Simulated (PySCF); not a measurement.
# doublet CH5P+ at 6 levels

Aim: a comparison of 6 runs (U-wB97X-V/STO-3G, UB2PLYP/STO-3G, UPBE/STO-3G, NEVPT2(3,3)/STO-3G, UCCSDT/STO-3G, UCCSD(T)/STO-3G) of doublet CH5P+. 

Program for the calculation: PySCF 2.14.0.

2 further runs of the same task are left out: 2 set aside as unsound or not needed.

**1. Starting point**

CH5P+ has 7 atoms, charge +1, and is taken as a doublet. SMILES of the parent species: `C=[PH3]`. Geometry: relaxed at GFN2-xTB. That shape belongs to the parent species and isn't relaxed for this state.

Bond lengths: C1–P2 1.692 Å, C1–H3 1.088 Å, C1–H4 1.088 Å, P2–H5 1.426 Å, P2–H6 1.380 Å, P2–H7 1.380 Å. Angles: C1–P2–H5 137.6°, C1–P2–H6 109.7°, C1–P2–H7 109.8°, P2–C1–H3 110.9°, P2–C1–H4 110.8°, H5–P2–H6 96.2°, H5–P2–H7 96.2°, H6–P2–H7 102.0°, H3–C1–H4 111.4°.

**2. The energy at U-wB97X-V/STO-3G (run 1)**

Contents of run.py:

```python
from pyscf import gto, dft

mol = gto.M(
    atom='''
C     -0.532298    -1.984855     0.658097
P      0.281758     1.001309    -0.146246
H      0.797294    -3.344891    -0.123531
H     -2.460405    -2.398081     0.075287
H      0.561948     2.449520    -2.402295
H     -1.268819     2.697830     1.087008
H      2.620521     1.579187     0.851718
''',
    basis='sto-3g',
    verbose=3,
    unit='bohr',
    spin=1,
    charge=1,
    max_memory=1860,
)

mf = dft.UKS(mol)
mf.xc = 'wb97x-v'
mf.conv_tol = 1e-10
mf.grids.level = 5
mf.nlcgrids.level = 1
mf.kernel()
if not mf.converged:
    mf = mf.newton().run(mf.mo_coeff, mf.mo_occ)

energy = mf.e_tot
print('E(%s) = %.9f' % ('WB97X-V', energy))
```

The run is started by

```console
$ OMP_NUM_THREADS=1 python run.py
```

Output:

```text
converged SCF energy = -377.739295857705  <S^2> = 0.75372049  2S+1 = 2.003717
E(WB97X-V) = -377.739295858
```

Run time: 29 s. Hardware: 1 thread of Arm Neoverse V1, shared host; peak memory 0.21 GiB.

**3. A single-point energy at UB2PLYP/STO-3G (run 2)**

Contents of job.py:

```python
from pyscf import gto, dft, mp

mol = gto.M(
    atom='''
C     -0.532298    -1.984855     0.658097
P      0.281758     1.001309    -0.146246
H      0.797294    -3.344891    -0.123531
H     -2.460405    -2.398081     0.075287
H      0.561948     2.449520    -2.402295
H     -1.268819     2.697830     1.087008
H      2.620521     1.579187     0.851718
''',
    verbose=3,
    spin=1,
    max_memory=1860,
    basis='sto-3g',
    charge=1,
    unit='bohr',
)

mf = dft.UKS(mol)
mf.xc = '0.53*HF + 0.47*B88, 0.73*LYP'
mf.conv_tol = 1e-10
mf.grids.level = 5
mf.kernel()
if not mf.converged:
    mf = mf.newton().run(mf.mo_coeff, mf.mo_occ)

pt = mp.MP2(mf, frozen=6).run()
e_final = mf.e_tot + 0.27 * pt.e_corr
print('PT2 part  %.8f' % (0.27 * pt.e_corr))
print('E(%s) = %.9f' % ('B2PLYP', e_final))
```

The run is started by

```console
$ OMP_NUM_THREADS=1 python job.py
```

Output:

```text
converged SCF energy = -377.538369873485  <S^2> = 0.7560986  2S+1 = 2.0060893
E(UMP2) = -377.642702497364  E_corr = -0.104332623878789
E(SCS-UMP2) = -377.656905425182  E_corr = -0.118535551696777
PT2 part  -0.02816981
E(B2PLYP) = -377.566539682
```

It took 5.4 s on 1 thread of Arm Neoverse V1, shared host; peak memory 0.21 GiB.

Runs 3 to 5 aren't shown in full; the table further down has their settings and results.

**4. A single-point energy at UCCSD(T)/STO-3G (run 6)**

Contents of job.py:

```python
from pyscf import gto, scf, cc

mol = gto.M(
    atom='''
C       -0.281680      -1.050340       0.348250
P        0.149100       0.529870      -0.077390
H        0.421910      -1.770040      -0.065370
H       -1.301990      -1.269010       0.039840
H        0.297370       1.296230      -1.271240
H       -0.671430       1.427630       0.575220
H        1.386720       0.835670       0.450710
''',
    spin=1,
    max_memory=1860,
    charge=1,
    basis='sto-3g',
    verbose=4,
)

mf = scf.UHF(mol)
mf.conv_tol = 1e-10
mf.kernel()
if not mf.converged:
    mf = mf.newton().run(mf.mo_coeff, mf.mo_occ)

mycc = cc.CCSD(mf, frozen=6)
mycc.kernel()
e_t = mycc.ccsd_t()
energy = mycc.e_tot + e_t
print('E = %.10f Eh' % energy)
```

The run is started by

```console
$ OMP_NUM_THREADS=1 python job.py
```

Output:

```text
PySCF version 2.14.0

[... 91 lines left out ...]
converged SCF energy = -376.943063593895  <S^2> = 0.76255925  2S+1 = 2.0125201
[... 12 lines left out ...]
Init t2, MP2 energy = -0.081948701944082
[... 14 lines left out ...]
UCCSD converged
[... 2 lines left out ...]
E = -377.0622332472 Eh
```

Wall time 0.87 s (1 thread of Arm Neoverse V1, shared host); peak memory 0.1 GiB.

**5. All runs side by side**

| run | level | nlc grid | frozen core orbitals | energy (Eh) | HOMO energy (eV) | LUMO energy (eV) | ⟨S²⟩ | wall time |
| --- | --- | --- | --- | --- | --- | --- | --- | --- |
| 1 | U-wB97X-V/STO-3G | 1 | – | -377.739296 | -15.81 | -5.10 | 0.754 | 29 s |
| 2 | UB2PLYP/STO-3G | – | 6 | -377.566540 | -15.08 | -5.18 | 0.756 | 5.4 s |
| 3 | UPBE/STO-3G | – | – | -377.559117 | -11.90 | -8.73 | 0.753 | 5.1 s |
| 4 | NEVPT2(3,3)/STO-3G | – | – | -377.032871 | – | – | – | 1.1 s |
| 5 | UCCSDT/STO-3G | – | 6 | -377.062541 | -17.86 | -1.30 | 0.763 | 2.5 s |
| 6 | UCCSD(T)/STO-3G | – | 6 | -377.062233 | -17.86 | -1.30 | 0.763 | 0.87 s |

**6. What came out**

| quantity | value |
| --- | --- |
| run 6: total energy | -377.06223 Eh |
| run 6: HOMO energy (Hartree–Fock orbitals) (highest over α and β) | -17.86 eV |
| run 6: LUMO energy (Hartree–Fock orbitals) (lowest over α and β) | -1.30 eV |
| run 6: correlation energy (6 core orbitals frozen) | -119.2 mEh |
| run 6: (T) correction | -0.80 mEh |
| run 6: ⟨S²⟩ of the reference determinant | 0.763 |
| run 6: T1 diagnostic | 0.006 |

Totals of different functionals can't be ranked against each other. In runs 1, 2, 3, 4, 5, 6 the basis is minimal, so the values are rough. All runs together took 44 s, the longest 29 s.
